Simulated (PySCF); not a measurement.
# C₃H₄F₂O: core binding energies at several levels of theory, part 3 of 4

PySCF 2.14.0. Atoms count from 0. The steps go on from the part before.

## Step 7: Core-electron binding energies: HF, X2C

Job settings and geometry (Å):

```
{"job": {"kind": "xps", "xc": "HF"}, "charge": 0, "multiplicity": 1}
F      0.867731    -1.835773    -0.507489
C      1.068395    -0.522336    -0.262166
F      2.213326    -0.405624     0.440388
C     -0.079160     0.020006     0.536475
C     -1.247383     0.582438    -0.135097
O     -0.269233     1.409160     0.453063
H      1.185098     0.014405    -1.220688
H     -0.178106    -0.430446     1.534249
H     -1.291253     0.597935    -1.232102
H     -2.219310     0.549496     0.371865
```

Level: delta-SCF UKS HF, pcX-2 on the ionised atom, pcseg-1 elsewhere, spin-free X2C.

Log:

```text
ground state, core basis on atom 0 (F), 135 functions
  cycle   1  E = -389.66446257  |g| = 9.05e-01
  cycle   2  E = -389.78692306  |g| = 5.70e-01
  cycle   3  E = -389.84259578  |g| = 7.50e-02
  cycle   4  E = -389.84411099  |g| = 2.48e-02
  cycle   5  E = -389.84428897  |g| = 6.57e-03
  cycle   6  E = -389.84430153  |g| = 2.43e-03
  cycle   7  E = -389.84430389  |g| = 5.66e-04
  cycle   8  E = -389.84430406  |g| = 1.29e-04
  E(ground) = -389.84430406 Eh
hole in F 1s of atom 0
  cycle   1  E = -363.49980296  |g| = 2.56e+00
  cycle   2  E = -364.16059364  |g| = 1.16e+00
  cycle   3  E = -364.38089960  |g| = 9.16e-02
  cycle   4  E = -364.38301498  |g| = 2.91e-02
  cycle   5  E = -364.38334429  |g| = 1.29e-02
  cycle   6  E = -364.38345286  |g| = 4.22e-03
  cycle   7  E = -364.38346623  |g| = 1.43e-03
  cycle   8  E = -364.38346794  |g| = 5.83e-04
  cycle   9  E = -364.38346830  |g| = 2.68e-04
  E(ion) = -364.38346830 Eh   <S^2> = 0.7615   hole on atom = 1.000   binding energy = 692.825 eV
ground state, core basis on atom 1 (C), 135 functions
  cycle   1  E = -389.80010705  |g| = 6.44e-02
  cycle   2  E = -389.80053281  |g| = 3.66e-02
  cycle   3  E = -389.80073270  |g| = 3.59e-03
  cycle   4  E = -389.80073593  |g| = 6.04e-04
  cycle   5  E = -389.80073610  |g| = 2.45e-04
  E(ground) = -389.80073610 Eh
hole in C 1s of atom 1
  cycle   1  E = -378.37634036  |g| = 1.48e+00
  cycle   2  E = -378.68180787  |g| = 8.46e-01
  cycle   3  E = -378.89189762  |g| = 1.80e-01
  cycle   4  E = -378.90316998  |g| = 4.76e-02
  cycle   5  E = -378.90439295  |g| = 2.07e-02
  cycle   6  E = -378.90507006  |g| = 1.39e-02
  cycle   7  E = -378.90549610  |g| = 8.82e-03
  cycle   8  E = -378.90571268  |g| = 3.70e-03
  cycle   9  E = -378.90574737  |g| = 1.56e-03
  cycle  10  E = -378.90575171  |g| = 8.03e-04
  cycle  11  E = -378.90575315  |g| = 2.78e-04
  E(ion) = -378.90575315 Eh   <S^2> = 0.8039   hole on atom = 1.000   binding energy = 296.468 eV
ground state, core basis on atom 2 (F), 135 functions
  cycle   1  E = -389.84448867  |g| = 3.98e-02
  cycle   2  E = -389.84458723  |g| = 9.09e-03
  cycle   3  E = -389.84459775  |g| = 4.92e-03
  cycle   4  E = -389.84460124  |g| = 6.54e-04
  cycle   5  E = -389.84460145  |g| = 2.41e-04
  E(ground) = -389.84460145 Eh
hole in F 1s of atom 2
  cycle   1  E = -363.50455535  |g| = 2.56e+00
  cycle   2  E = -364.16607836  |g| = 1.16e+00
  cycle   3  E = -364.38628271  |g| = 8.92e-02
  cycle   4  E = -364.38832296  |g| = 2.48e-02
  cycle   5  E = -364.38858522  |g| = 1.21e-02
  cycle   6  E = -364.38867876  |g| = 3.77e-03
  cycle   7  E = -364.38868969  |g| = 1.19e-03
  cycle   8  E = -364.38869098  |g| = 4.85e-04
  E(ion) = -364.38869098 Eh   <S^2> = 0.7614   hole on atom = 1.000   binding energy = 692.691 eV
ground state, core basis on atom 3 (C), 135 functions
  cycle   1  E = -389.79796316  |g| = 6.45e-02
  cycle   2  E = -389.79842123  |g| = 3.54e-02
  cycle   3  E = -389.79861183  |g| = 4.26e-03
  cycle   4  E = -389.79861629  |g| = 8.24e-04
  cycle   5  E = -389.79861652  |g| = 3.99e-04
  E(ground) = -389.79861652 Eh
hole in C 1s of atom 3
  cycle   1  E = -378.47889284  |g| = 1.50e+00
  cycle   2  E = -378.79024051  |g| = 8.60e-01
  cycle   3  E = -379.01865501  |g| = 1.54e-01
  cycle   4  E = -379.02759931  |g| = 5.06e-02
  cycle   5  E = -379.02889338  |g| = 2.03e-02
  cycle   6  E = -379.02956161  |g| = 1.31e-02
  cycle   7  E = -379.03006336  |g| = 7.32e-03
  cycle   8  E = -379.03024590  |g| = 3.69e-03
  cycle   9  E = -379.03028639  |g| = 1.82e-03
  cycle  10  E = -379.03029467  |g| = 9.22e-04
  cycle  11  E = -379.03029664  |g| = 3.73e-04
  E(ion) = -379.03029664 Eh   <S^2> = 0.8088   hole on atom = 1.000   binding energy = 293.021 eV
ground state, core basis on atom 4 (C), 135 functions
  cycle   1  E = -389.79476436  |g| = 3.19e-02
  cycle   2  E = -389.79491129  |g| = 8.49e-03
  cycle   3  E = -389.79492615  |g| = 3.50e-03
  cycle   4  E = -389.79492907  |g| = 6.59e-04
  cycle   5  E = -389.79492923  |g| = 3.10e-04
  E(ground) = -389.79492923 Eh
hole in C 1s of atom 4
  cycle   1  E = -378.47776045  |g| = 1.49e+00
  cycle   2  E = -378.80473697  |g| = 8.28e-01
  cycle   3  E = -379.01615650  |g| = 1.47e-01
  cycle   4  E = -379.02434316  |g| = 4.96e-02
  cycle   5  E = -379.02562189  |g| = 2.05e-02
  cycle   6  E = -379.02632722  |g| = 1.35e-02
  cycle   7  E = -379.02686012  |g| = 7.62e-03
  cycle   8  E = -379.02707169  |g| = 3.80e-03
  cycle   9  E = -379.02711841  |g| = 1.83e-03
  cycle  10  E = -379.02712664  |g| = 9.75e-04
  cycle  11  E = -379.02712876  |g| = 4.10e-04
  E(ion) = -379.02712876 Eh   <S^2> = 0.8121   hole on atom = 1.000   binding energy = 293.007 eV
ground state, core basis on atom 5 (O), 135 functions
  cycle   1  E = -389.82418502  |g| = 3.74e-02
  cycle   2  E = -389.82431351  |g| = 8.88e-03
  cycle   3  E = -389.82432481  |g| = 5.36e-03
  cycle   4  E = -389.82432966  |g| = 5.65e-04
  cycle   5  E = -389.82432980  |g| = 2.23e-04
  E(ground) = -389.82432980 Eh
hole in O 1s of atom 5
  cycle   1  E = -369.21156716  |g| = 2.20e+00
  cycle   2  E = -369.69013428  |g| = 1.24e+00
  cycle   3  E = -370.02670151  |g| = 1.24e-01
  cycle   4  E = -370.03138366  |g| = 2.67e-02
  cycle   5  E = -370.03187898  |g| = 1.48e-02
  cycle   6  E = -370.03213980  |g| = 7.44e-03
  cycle   7  E = -370.03222556  |g| = 3.25e-03
  cycle   8  E = -370.03224184  |g| = 1.13e-03
  cycle   9  E = -370.03224410  |g| = 3.53e-04
  E(ion) = -370.03224410 Eh   <S^2> = 0.7762   hole on atom = 1.000   binding energy = 538.570 eV
```

It took 28 s on 1 thread of Arm Neoverse N1, shared host; peak memory 0.51 GiB.

The holes in one table. −ε is the ground-state orbital energy:

| hole | stands for | environment | ΔSCF (eV) | −ε (eV) | ⟨S²⟩ |
| --- | --- | --- | --- | --- | --- |
| F1s on F0 | F0 | fluorine of a CF2 group | 692.82 | 716.9 | 0.761 |
| C1s on C1 | C1 | sp3 CH bonded to 2 F | 296.47 | 310.9 | 0.804 |
| F1s on F2 | F2 | fluorine of a CF2 group | 692.69 | 716.7 | 0.761 |
| C1s on C3 | C3 | epoxide ring carbon | 293.02 | 308.0 | 0.809 |
| C1s on C4 | C4 | epoxide ring carbon | 293.01 | 308.0 | 0.812 |
| O1s on O5 | O5 | ether oxygen | 538.57 | 560.9 | 0.776 |

## Step 8: Core holes by ΔSCF: SCAN, X2C

Same as in step 7 but for these lines:

```diff
@@ -1,2 +1,2 @@
-{"job": {"kind": "xps", "xc": "HF"}, "charge": 0, "multiplicity": 1}
+{"job": {"kind": "xps", "basis": "pcX-1"}, "charge": 0, "multiplicity": 1}
 F      0.867731    -1.835773    -0.507489
```

Method: delta-SCF UKS SCAN, pcX-1 on the ionised atom, pcseg-1 elsewhere, spin-free X2C.

Log:

```text
ground state, core basis on atom 0 (F), 114 functions
  cycle   1  E = -391.53791380  |g| = 7.95e-01
  cycle   2  E = -391.30055911  |g| = 1.43e+00
  cycle   3  E = -391.63529690  |g| = 1.39e-01
  cycle   4  E = -391.63838124  |g| = 7.10e-02
  cycle   5  E = -391.63919504  |g| = 1.62e-02
  cycle   6  E = -391.63924153  |g| = 4.91e-03
  cycle   7  E = -391.63924841  |g| = 1.03e-03
  cycle   8  E = -391.63924772  |g| = 5.11e-04
  cycle   9  E = -391.63924800  |g| = 1.42e-04
  E(ground) = -391.64446911 Eh
hole in F 1s of atom 0
  cycle   1  E = -365.27631410  |g| = 2.57e+00
  cycle   2  E = -364.00821310  |g| = 2.60e+00
  cycle   3  E = -365.46267148  |g| = 1.25e+00
  cycle   4  E = -366.07763045  |g| = 4.26e-01
  cycle   5  E = -366.12611647  |g| = 1.93e-01
  cycle   6  E = -366.14035770  |g| = 4.92e-02
  cycle   7  E = -366.14133733  |g| = 1.00e-02
  cycle   8  E = -366.14137474  |g| = 4.19e-03
  cycle   9  E = -366.14138084  |g| = 1.60e-03
  cycle  10  E = -366.14138098  |g| = 4.93e-04
  E(ion) = -366.15232021 Eh   <S^2> = 0.7568   hole on atom = 1.000   binding energy = 693.677 eV
ground state, core basis on atom 1 (C), 114 functions
  cycle   1  E = -391.64143878  |g| = 3.78e-02
  cycle   2  E = -391.64129831  |g| = 4.48e-02
  cycle   3  E = -391.64166566  |g| = 9.55e-03
  cycle   4  E = -391.64167708  |g| = 4.23e-03
  cycle   5  E = -391.64168096  |g| = 1.02e-03
  cycle   6  E = -391.64168046  |g| = 2.69e-04
  E(ground) = -391.64314954 Eh
hole in C 1s of atom 1
  cycle   1  E = -380.22801881  |g| = 1.50e+00
  cycle   2  E = -376.03396583  |g| = 3.10e+00
  cycle   3  E = -380.32211172  |g| = 1.03e+00
  cycle   4  E = -380.67342192  |g| = 4.94e-01
  cycle   5  E = -380.75092558  |g| = 1.66e-01
  cycle   6  E = -380.75922216  |g| = 8.19e-02
  cycle   7  E = -380.76166262  |g| = 2.27e-02
  cycle   8  E = -380.76183968  |g| = 6.05e-03
  cycle   9  E = -380.76185813  |g| = 3.77e-03
  cycle  10  E = -380.76186410  |g| = 1.53e-03
  cycle  11  E = -380.76186619  |g| = 6.82e-04
  cycle  12  E = -380.76186665  |g| = 3.44e-04
  E(ion) = -380.76523977 Eh   <S^2> = 0.7714   hole on atom = 1.000   binding energy = 296.003 eV
ground state, core basis on atom 2 (F), 114 functions
  cycle   1  E = -391.63912808  |g| = 4.68e-02
  cycle   2  E = -391.63891704  |g| = 4.94e-02
  cycle   3  E = -391.63940354  |g| = 1.39e-02
  cycle   4  E = -391.63942908  |g| = 5.47e-03
  cycle   5  E = -391.63943177  |g| = 8.78e-04
  cycle   6  E = -391.63943423  |g| = 3.01e-04
  E(ground) = -391.64453049 Eh
hole in F 1s of atom 2
  cycle   1  E = -365.27863171  |g| = 2.57e+00
  cycle   2  E = -364.96457873  |g| = 2.22e+00
  cycle   3  E = -366.00560928  |g| = 5.90e-01
  cycle   4  E = -366.08089035  |g| = 4.15e-01
  cycle   5  E = -366.14206000  |g| = 7.88e-02
  cycle   6  E = -366.14389004  |g| = 3.36e-02
  cycle   7  E = -366.14437135  |g| = 5.84e-03
  cycle   8  E = -366.14437953  |g| = 3.81e-03
  cycle   9  E = -366.14438497  |g| = 1.12e-03
  cycle  10  E = -366.14438563  |g| = 3.50e-04
  E(ion) = -366.15584169 Eh   <S^2> = 0.7566   hole on atom = 1.000   binding energy = 693.583 eV
ground state, core basis on atom 3 (C), 114 functions
  cycle   1  E = -391.64228842  |g| = 4.31e-02
  cycle   2  E = -391.64193260  |g| = 5.97e-02
  cycle   3  E = -391.64258638  |g| = 8.01e-03
  cycle   4  E = -391.64259356  |g| = 4.56e-03
  cycle   5  E = -391.64259791  |g| = 9.75e-04
  cycle   6  E = -391.64259654  |g| = 3.49e-04
  E(ground) = -391.64602614 Eh
hole in C 1s of atom 3
  cycle   1  E = -380.32118806  |g| = 1.51e+00
  cycle   2  E = -379.32868322  |g| = 2.08e+00
  cycle   3  E = -380.77239446  |g| = 5.21e-01
  cycle   4  E = -380.83244220  |g| = 3.31e-01
  cycle   5  E = -380.87130472  |g| = 7.69e-02
  cycle   6  E = -380.87331971  |g| = 3.49e-02
  cycle   7  E = -380.87376880  |g| = 8.07e-03
  cycle   8  E = -380.87379600  |g| = 4.14e-03
  cycle   9  E = -380.87380722  |g| = 1.57e-03
  cycle  10  E = -380.87380943  |g| = 8.87e-04
  cycle  11  E = -380.87380897  |g| = 5.13e-04
  cycle  12  E = -380.87380952  |g| = 1.50e-04
  E(ion) = -380.87670655 Eh   <S^2> = 0.7727   hole on atom = 1.000   binding energy = 293.048 eV
ground state, core basis on atom 4 (C), 114 functions
  cycle   1  E = -391.64151289  |g| = 4.56e-02
  cycle   2  E = -391.64097646  |g| = 6.43e-02
  cycle   3  E = -391.64194835  |g| = 4.73e-03
  cycle   4  E = -391.64195194  |g| = 3.09e-03
  cycle   5  E = -391.64195369  |g| = 8.56e-04
  cycle   6  E = -391.64195304  |g| = 1.65e-04
  E(ground) = -391.64492602 Eh
hole in C 1s of atom 4
  cycle   1  E = -380.32401468  |g| = 1.50e+00
  cycle   2  E = -379.45489077  |g| = 1.97e+00
  cycle   3  E = -380.77926475  |g| = 4.98e-01
  cycle   4  E = -380.83136158  |g| = 3.36e-01
  cycle   5  E = -380.87149442  |g| = 7.97e-02
  cycle   6  E = -380.87388145  |g| = 2.41e-02
  cycle   7  E = -380.87413840  |g| = 5.56e-03
  cycle   8  E = -380.87415952  |g| = 3.37e-03
  cycle   9  E = -380.87416762  |g| = 1.83e-03
  cycle  10  E = -380.87417019  |g| = 1.03e-03
  cycle  11  E = -380.87417066  |g| = 3.12e-04
  E(ion) = -380.87640497 Eh   <S^2> = 0.7736   hole on atom = 1.000   binding energy = 293.026 eV
ground state, core basis on atom 5 (O), 114 functions
  cycle   1  E = -391.64287896  |g| = 3.82e-02
  cycle   2  E = -391.64266922  |g| = 4.34e-02
  cycle   3  E = -391.64313937  |g| = 6.75e-03
  cycle   4  E = -391.64314474  |g| = 4.13e-03
  cycle   5  E = -391.64314973  |g| = 1.02e-03
  cycle   6  E = -391.64314852  |g| = 2.48e-04
  E(ground) = -391.64373988 Eh
hole in O 1s of atom 5
  cycle   1  E = -371.01483252  |g| = 2.21e+00
  cycle   2  E = -370.27223288  |g| = 2.34e+00
  cycle   3  E = -371.70619044  |g| = 5.94e-01
  cycle   4  E = -371.77745590  |g| = 3.62e-01
  cycle   5  E = -371.81668142  |g| = 1.09e-01
  cycle   6  E = -371.82051782  |g| = 2.16e-02
  cycle   7  E = -371.82065772  |g| = 9.67e-03
  cycle   8  E = -371.82068180  |g| = 4.28e-03
  cycle   9  E = -371.82068907  |g| = 8.71e-04
  cycle  10  E = -371.82068965  |g| = 2.24e-04
  E(ion) = -371.82300137 Eh   <S^2> = 0.7642   hole on atom = 1.000   binding energy = 539.350 eV
```

It took 36 s on 1 thread of Arm Neoverse N1, shared host; peak memory 0.51 GiB.

Binding energies by hole, beside the orbital energy of the ground state; the difference holds orbital relaxation and, for a density functional, its self-interaction error:

| hole | stands for | environment | ΔSCF (eV) | −ε (eV) | ⟨S²⟩ |
| --- | --- | --- | --- | --- | --- |
| F1s on F0 | F0 | fluorine of a CF2 group | 693.68 | 666.9 | 0.757 |
| C1s on C1 | C1 | sp3 CH bonded to 2 F | 296.00 | 278.2 | 0.771 |
| F1s on F2 | F2 | fluorine of a CF2 group | 693.58 | 666.8 | 0.757 |
| C1s on C3 | C3 | epoxide ring carbon | 293.05 | 275.7 | 0.773 |
| C1s on C4 | C4 | epoxide ring carbon | 293.03 | 275.6 | 0.774 |
| O1s on O5 | O5 | ether oxygen | 539.35 | 517.3 | 0.764 |

(Continued in part 4 of 4.)
